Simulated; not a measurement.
## Reading a saddle point

A first-order saddle point of SiNH7O, closed shell, PBE0-D4/def2-TZVP, with one imaginary mode of 1290i cm⁻¹:

```tsv
atom	x (Å)	y (Å)	z (Å)
Si1	-0.4590	0.5023	0.2944
H2	0.5270	-0.9340	1.1100
H3	-1.1291	1.5277	-0.5682
H4	-1.5817	-0.0917	1.0574
O5	0.7330	1.4658	0.8957
H6	0.4317	-1.2201	-0.0279
N7	0.0446	-0.7138	-1.0341
H8	1.3037	0.9801	1.4985
H9	-0.6831	-1.1219	-1.6116
H10	0.8127	-0.3945	-1.6141
```

Computed with an electronic-structure code (basis: def2-TZVPP and def2-QZVPP); correlated methods freeze the cores. Extrapolation: Hartree–Fock as exp(−7.88 √X), correlation as X^−2.97.

Question: Which contacts change along the imaginary mode, and what lies on either side? (A judgement: the text doesn't fix the answer.)

Answer: The calculation gives: The step is SiH₄O ([OH][SiH3]) + NH₃ → SiNH₅O ([NH2][SiH2][OH]) + H₂, with the molecules in contact on both sides. Shortening one way: Si1–N7, H2–H6; lengthening the same way: Si1–H2, H6–N7.
| pair | one side (Å) | saddle (Å) | other side (Å) |
| --- | --- | --- | --- |
| Si1–N7 | 2.69 | 1.87 | 1.71 |
| H2–H6 | 2.93 | 1.18 | 0.75 |
| Si1–H2 | 1.49 | 1.92 | 4.03 |
| H6–N7 | 1.01 | 1.19 | 2.84 |

Question: Which side is lower, and how far does the saddle lie above each? (Judge from chemistry; the value comes from the calculation.)

Answer: By the calculation: The side with Si1–N7, H2–H6 short is lower by 8.48 kcal/mol; the saddle lies 50.14 kcal/mol above it and 41.66 kcal/mol above the other (CCSD(T) at an estimated basis limit (MP2 extrapolated from triple and quadruple zeta, plus CCSD(T) − MP2 in triple zeta); electronic energies).

The T1 diagnostic stays at or below 0.012.

Labels in which every atom is bracketed show which atoms are joined, not bond orders.

For scale, one of the runs: CCSD(T)/def2-TZVPP, 202 basis functions (an equivalent command: `dft run in.yaml --threads 2`). The run took 31 s on 2 CPU threads (shared host), with 2.7 GiB of host memory at its peak.
